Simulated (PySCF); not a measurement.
Geometries of 2 isomers of C4H5O2 (doublet state), from PBE0-D3(BJ)/def2-SVP geometry optimisation, gas phase in PySCF 2.14.0. One conformer each, no zero-point energy, no frequencies.

Task: Which is lower in electronic energy at this level?
A.
```xyz
11
angstrom
O      2.267    0.280    0.774
C      1.146    0.260    0.293
C      0.585    1.138   -0.684
O     -0.668    0.855   -1.011
C     -1.124   -0.299   -0.267
C      0.029   -0.737    0.625
H      1.050    1.990   -1.179
H     -2.021    0.014    0.288
H     -1.425   -1.056   -1.006
H     -0.204   -0.681    1.699
H      0.377   -1.759    0.417
```
B.
```xyz
11
angstrom
O     -2.215   -0.608    0.606
C     -1.082   -0.284    0.294
C      0.110   -1.089    0.301
C      1.246   -0.271   -0.160
O      0.749    1.029   -0.397
C     -0.641    1.089   -0.200
H      0.150   -2.138    0.596
H      2.064   -0.235    0.589
H      1.702   -0.689   -1.084
H     -0.902    1.865    0.542
H     -1.171    1.336   -1.140
```

Result: A. That is `O=C1[CH]OCC1` [radical], 12.4 kcal/mol below the other.

```csv
SMILES,atoms numbered as above,E (Eh),relative (kcal/mol),relative (kJ/mol),dipole (D),⟨S²⟩
O=C1[CH]OCC1,[O:1]=[C:2]1[CH:3][O:4][CH2:5][CH2:6]1,-305.26833,0.0,0.0,3.25,0.761
O=C1[CH]COC1,[O:1]=[C:2]1[CH:3][CH2:4][O:5][CH2:6]1,-305.24854,12.4,51.9,2.42,0.766
```

Of two timed runs behind this (PBE0-D3(BJ)/def2-SVP geometry optimisation; inputs of 11 atoms), the shorter needed 22 s of wall time and the longer 30 s, on one thread (processor not recorded).
